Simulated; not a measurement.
## How far each method lies from UCCSDT(Q) for SiC⁺, quartet

Geometry: that of the SiC⁺, doublet, kept fixed.

```xyz
2

Si    0.0000    0.0000    0.0000
C     0.0000    0.0000    1.8365
```

Basis cc-pVTZ. Correlated methods freeze the noble-gas cores, which leaves 7 electrons in 58 orbitals. R marks a restricted (for open shells ROHF) determinant, U an unrestricted one. Active spaces: valence = (7e, 8o) chosen from the atoms' valence shells.

Full CI isn't at hand for all of this; UCCSDT(Q) serves as the reference, and is uncertain by about the last step of the cluster series. The frozen core follows each run's orbitals, which can shift R against U totals by a few meV.

For open shells CISD is restricted-active-space CI with the open shells as a complete middle space.

* UHF ⟨S²⟩: 3.753
* T1 diagnostic (RCCSD): 0.0523
* largest doubles amplitude (RCCSD): 0.077
* T1 diagnostic (UCCSD): 0.0510

Q: From what is known of these methods and the diagnostics, rank them by the size of their error in total energy against UCCSDT(Q) in cc-pVTZ, smallest first (an estimate: the text doesn't fix the numbers).
A. UHF
B. CISD
C. BCCD(T)
D. CASSCF (valence space)
E. UMP2

A: C (6.7 kJ/mol), B (46.6 kJ/mol), E (114.7 kJ/mol), D (309.4 kJ/mol), A (474.1 kJ/mol).

All errors are against UCCSDT(Q) in cc-pVTZ. T1 is large (0.052) while the doubles stay small, which points to orbital relaxation. Within each family the higher level lies nearer, as is usual though not guaranteed.

Natural occupations of CASSCF (valence space) about the gap: 1.974 1.908 1.014 0.984 0.984 0.056 0.056 0.025; effectively unpaired electrons, Σ n²(2−n)², 3.06.

Time and hardware: 36 timed runs behind this (inputs of 2 atoms) took 0.51 s to 2 min of wall time each (median 5.3 s), on one thread of Arm Neoverse V2. Among them: BCCD(T)/cc-pVTZ (2 runs), 2 to 12 s each; CCSD(T)/cc-pVTZ (4 runs), 4.3 to 24 s each; CCSDT(Q)/cc-pVTZ (4 runs), 29 s to 2 min each. Launch command: `dft run in.yaml --threads 1 --pin off --events-out ev --progress --plain --max-ram 2393MiB`. This isn't a like-for-like benchmark. The hosts were shared, so the times are rough. The program was a development build.
